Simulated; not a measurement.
in.yaml

```yaml
crystal:
  periodic: [false, false, false]
  atoms:
    - {symbol: B, position_ang: [0.000000, 0.000000, 1.593267]}
    - {symbol: B, position_ang: [0.000000, 0.000000, -0.195733]}
    - {symbol: O, position_ang: [0.000000, 0.000000, -1.397533]}
basis:
  gaussian: {orbitals: cc-pVDZ}
magnetization: {spin_polarized: false}
correlation: {method: ccsdt_q, electrons: outside_noble_gas}
```

```sh
$ dft run in.yaml --threads 1 --pin off --events-out ev --progress --plain --max-ram 4096MiB --backend cpu
```

(1) Roughly how long does this take on 1 thread of AMD EPYC 7R13, shared host, and how much host memory?

```
715 factors; integrals over basis functions are off by at most 1.4e-7 eV
mean field evaluation 1: about -3373.3922 eV, gradient 4.3e1 eV
mean field evaluation 2: about -3373.3944 eV, gradient 4.3e1 eV
mean field evaluation 4: about -3378.0599 eV, gradient 3.4e0 eV
mean field evaluation 8: about -3378.1458 eV, gradient 2.8e-4 eV
mean field evaluation 16: about -3378.1429 eV, gradient 1.9e-1 eV
mean field -3378.14581585 eV, -124.1445689429 hartree, gradient 2.7e-6 eV, S^2 0.000000; 0 other end points of the search recorded, 0 dependent functions left out; unrestricted orbitals would lower it
3 core orbitals not correlated: weight in the atoms' cores, before any rotation towards them, 1.000 or more for the frozen orbitals, at most 0.000 for the correlated occupied ones
reference -3378.14581585 eV, -124.1445689429 hartree; 6, 6 occupied and 33, 33 virtual orbitals, 715 factors
second order -8.44976691 eV of doubles, -0.00000000 eV of singles
cycle   1  -8.52731400 eV  change   -7.8e-2 eV  update   1.4e-1
cycle   2  -9.07397756 eV  change   -5.5e-1 eV  update   8.8e-2
cycle   3  -9.54577995 eV  change   -4.7e-1 eV  update   4.3e-2
cycle   4  -9.54090223 eV  change    4.9e-3 eV  update   1.8e-2
cycle   5  -9.51353865 eV  change    2.7e-2 eV  update   1.0e-2
cycle   6  -9.52221992 eV  change   -8.7e-3 eV  update   5.3e-3
cycle   7  -9.52617597 eV  change   -4.0e-3 eV  update   2.8e-3
cycle   8  -9.52646175 eV  change   -2.9e-4 eV  update   1.9e-3
cycle   9  -9.52542824 eV  change    1.0e-3 eV  update   8.7e-4
cycle  10  -9.52614949 eV  change   -7.2e-4 eV  update   6.6e-4
cycle  11  -9.52566682 eV  change    4.8e-4 eV  update   3.3e-4
cycle  12  -9.52572368 eV  change   -5.7e-5 eV  update   1.3e-4
cycle  13  -9.52575104 eV  change   -2.7e-5 eV  update   9.7e-5
cycle  14  -9.52573641 eV  change    1.5e-5 eV  update   7.1e-5
cycle  15  -9.52572953 eV  change    6.9e-6 eV  update   3.7e-5
cycle  16  -9.52573287 eV  change   -3.3e-6 eV  update   1.2e-5
cycle  17  -9.52573206 eV  change    8.1e-7 eV  update   2.9e-6
cycle  18  -9.52573158 eV  change    4.9e-7 eV  update   1.2e-6
perturbative correction -0.03627273 eV, -0.0013329981 hartree
Total energy: -3387.70782015 eV, -124.4959661196 hartree
```

For the same geometry and basis RCCSDTQ lies 5.7 meV higher.

Results:

(1) 7 s wall and 0.26 GiB.
